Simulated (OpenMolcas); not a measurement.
# NS (Mononitrogen monosulfide), step by step

We compute a single-point energy (doublet NS, ROHF/ANO-RCC-MB), then a single-point energy (doublet NS, CASSCF(7,6)/ANO-RCC-VTZP), then a single-point energy (doublet NS, CASPT2(7,6)/ANO-RCC-VTZP), then a single-point energy (quartet NS, CASPT2(7,6)/ANO-RCC-VTZP) of NS. 

Program for the calculation: OpenMolcas 26.06.

## 1. The structure to begin with

The species is NS (2 atoms), meant as a doublet with charge 0. As SMILES, `[N]=S`. The shape is that of a GFN2-xTB optimisation.

Bond lengths: N1–S2 1.463 Å.

## 2. The energy at ROHF/ANO-RCC-MB (DKH2) (run 1)

step1.inp reads:

```
&GATEWAY
 COORD
 2
 bohr
 N      0.00000000     0.00000000     0.00000000
 S      0.00000000     0.00000000     2.76500947
 BASIS = ANO-RCC-MB
 GROUP = NoSym

&SEWARD

&SCF
 UHF
 SPIN = 2
 PRORBITALS = 0

&RASSCF
 FILEORB = $Project.UnaOrb
 SPIN = 2
 NACTEL = 1 0 0
 INACTIVE = 11
 RAS2 = 1
 OUTORBITALS = Canonical
 ORBLISTING = Nothing
```

Launch:

```console
$ export MOLCAS_MEM=1860
$ pymolcas step1.inp > step1.log
```

Standard output:

```text
--- Start Module: gateway ---
[...]
--- Stop Module: gateway /rc=_RC_ALL_IS_WELL_ ---
[...]
      Basis functions           14
[...]
--- Start Module: scf ---
[...]
       Convergence after  26 Iterations
[...]
::    Total SCF energy                               -452.8773979255
[...]
      Total spin, S                                     0.6444115878
[...]
--- Stop Module: scf /rc=_RC_ALL_IS_WELL_ ---
[...]
--- Start Module: rasscf ---
[...]
      Number of active orbitals                  1
[...]
      Spin quantum number                      0.5
[...]
      Active orbitals                            1
[...]
      Number of CSFs                             1
[...]
      Number of root(s) required                 1
[...]
      Convergence after 11 iterations
[...]
      printout of CI-coefficients larger than  0.05 for root  1
      energy=    -452.869642
      conf/sym  1     Coeff  Weight
             1  u   1.00000 1.00000
      Natural orbitals and occupation numbers for root  1
      sym 1:   1.000000
      ************************************************************************************************************************
      *                                                    Final results                                                     *
[...]
::    RASSCF root number  1 Total energy:   -452.86964244
[...]
      Total electronic charge=   23.000000
      Total            charge=   -0.000000
[...]
      Dipole Moment (debye):
      Origin of the operator (angstrom)=    0.0000    0.0000    1.0175
                   X=  9.3141E-14               Y= -1.9387E-12               Z=  4.5868E-01           Total=  4.5868E-01
      Quadrupole Moment (debye*angstrom):
[...]
--- Stop Module: rasscf /rc=_RC_ALL_IS_WELL_ ---
[...]
```

It took 2.7 s on 1 thread of Intel Xeon 6975P-C (Granite Rapids), shared host; peak memory 0.37 GiB.

## 3. The energy at CASSCF(7,6)/ANO-RCC-VTZP (DKH2) (run 2)

step2.inp reads:

```
&GATEWAY
Coord
2
bohr
N      0.00000000     0.00000000     0.00000000
S      0.00000000     0.00000000     2.76500947
Basis=ANO-RCC-MB
Group=NoSym
&SEWARD
&RASSCF
FileOrb=$CurrDir/step1.RasOrb
Spin=2
Nactel=7 0 0
Inactive=8
Ras2=6
OrbListing=Nothing
>>> COPY $Project.RunFile RUNFIL1
>>> COPY $Project.RasOrb INPORB
&GATEWAY
Coord
2
bohr
N      0.00000000     0.00000000     0.00000000
S      0.00000000     0.00000000     2.76500947
Basis=ANO-RCC-VTZP
Group=NoSym
&SEWARD
>>> COPY $Project.RunFile RUNFIL2
&EXPBAS
&RASSCF
FileOrb=$Project.ExpOrb
Spin=2
Nactel=7 0 0
Inactive=8
Ras2=6
OrbListing=Nothing
OrbAppear=Compact
```

Launch:

```console
$ export MOLCAS_MEM=1860
$ pymolcas step2.inp > step2.log
```

Standard output:

```text
--- Start Module: gateway ---
[...]
      Basis functions           14
[...]
      Number of active orbitals                  6
[...]
      Spin quantum number                      0.5
[...]
      Active orbitals                            6
[...]
      Number of CSFs                           210
[...]
      Number of root(s) required                 1
[...]
      Convergence after  9 iterations
[...]
      printout of CI-coefficients larger than  0.05 for root  1
      energy=    -452.961476
      conf/sym  111111     Coeff  Weight
             1  222u00  -0.95945 0.92054
             5  22udu0  -0.06528 0.00426
            32  220u20  -0.16992 0.02887
            44  2uduud  -0.07065 0.00499
            47  u2d2u0  -0.09351 0.00874
            61  202u02  -0.06708 0.00450
[...]
      Natural orbitals and occupation numbers for root  1
      sym 1:   1.972563   1.967916   1.901530   1.024894   0.100514   0.032582
      ************************************************************************************************************************
      *                                                    Final results                                                     *
[...]
::    RASSCF root number  1 Total energy:   -452.96147646
[...]
      Basis functions           64
[...]
      Convergence after 13 iterations
[...]
      Natural orbitals and occupation numbers for root  1
      sym 1:   1.972779   1.972157   1.914671   1.025479   0.086406   0.028509
      ************************************************************************************************************************
      *                                                    Final results                                                     *
[...]
::    RASSCF root number  1 Total energy:   -453.14457567
[...]
      Total electronic charge=   23.000000
      Total            charge=   -0.000000
[...]
```

It took 5.4 s on 1 thread of Intel Xeon 6975P-C (Granite Rapids), shared host; peak memory 0.41 GiB.

Run 3 isn't shown in full; the table further down has it.

## 4. The quartet: the energy at CASPT2(7,6)/ANO-RCC-VTZP (DKH2, ipea shift 0.25 Eh, pt2 variant SS) (run 4)

step4.inp reads:

```
&GATEWAY
Coord
2
angstrom
N        0.000000       0.000000       0.000000
S        0.000000       0.000000       1.463180
Basis=ANO-RCC-VTZP
Group=NoSym
&SEWARD
&RASSCF
FileOrb=$CurrDir/step2.RasOrb
Spin=4
Nactel=7 0 0
Inactive=8
Ras2=6
OrbListing=Nothing
OrbAppear=Compact
&CASPT2
Imaginary=0.2
```

Launch:

```console
$ export MOLCAS_MEM=1860
$ pymolcas step4.inp > step4.log
```

Standard output:

```text
--- Start Module: gateway ---
[...]
--- Stop Module: gateway /rc=_RC_ALL_IS_WELL_ ---
[...]
      Basis functions           64
[...]
--- Start Module: rasscf ---
[...]
      Number of active orbitals                  6
[...]
      Spin quantum number                      1.5
[...]
      Active orbitals                            6
[...]
      Number of CSFs                            84
[...]
      Number of root(s) required                 1
[...]
      Convergence after 13 iterations
[...]
      printout of CI-coefficients larger than  0.05 for root  1
      energy=    -452.990879
      conf/sym  111111     Coeff  Weight
             1  22uuu0  -0.99104 0.98216
            51  20uuu2  -0.07479 0.00559
            52  udu2uu  -0.05498 0.00302
            70  uuu2ud  -0.07376 0.00544
      Natural orbitals and occupation numbers for root  1
      sym 1:   1.989662   1.976975   1.001202   1.009506   0.998798   0.023857
      ************************************************************************************************************************
      *                                                    Final results                                                     *
[...]
::    RASSCF root number  1 Total energy:   -452.99087886
[...]
      Total electronic charge=   23.000000
      Total            charge=   -0.000000
[...]
      Dipole Moment (debye):
      Origin of the operator (angstrom)=    0.0000    0.0000    1.0175
                   X=  9.0558E-14               Y=  6.2092E-14               Z=  1.3914E+00           Total=  1.3914E+00
      Quadrupole Moment (debye*angstrom):
[...]
--- Stop Module: rasscf /rc=_RC_ALL_IS_WELL_ ---
[...]
      E2 (Variational):          -0.2744315659
      Total energy:            -453.2653104259
[...]
      Reference weight:           0.91222
[...]
::    CASPT2 Root  1     Total energy:   -453.26531043
[...]
```

It took 4.5 s on 1 thread of Intel Xeon 6975P-C (Granite Rapids), shared host; peak memory 0.41 GiB.

## 5. Overview of the runs

| run | level | active rule | inactive | partner | energy (Eh) | dipole moment (D) of the reference | wall time |
| --- | --- | --- | --- | --- | --- | --- | --- |
| 1 | ROHF/ANO-RCC-MB (DKH2) | – | – | base | -452.869642 | 0.46 | 2.7 s |
| 2 | CASSCF(7,6)/ANO-RCC-VTZP (DKH2) | frontier window | 8 | base | -453.144576 | 1.79 | 5.4 s |
| 3 | CASPT2(7,6)/ANO-RCC-VTZP (DKH2, ipea shift 0.25 Eh, pt2 variant SS) | frontier window | 8 | base | -453.413672 | 1.79 | 5.1 s |
| 4 | CASPT2(7,6)/ANO-RCC-VTZP (DKH2, ipea shift 0.25 Eh, pt2 variant SS) | frontier window | 8 | other spin | -453.265310 | 1.39 | 4.5 s |

## 6. Outcome

| quantity | value |
| --- | --- |
| quartet: total energy | -453.26531 Eh |
| quartet: dipole moment (CASSCF density) | 1.39 D |
| vertical energy of the quartet above the doublet | 4.037 eV |

At this shape the quartet lies 4.04 eV (93 kcal/mol) above the doublet. In run 1 the basis is minimal, so the values are rough. All runs together took 18 s, the longest 5.4 s.
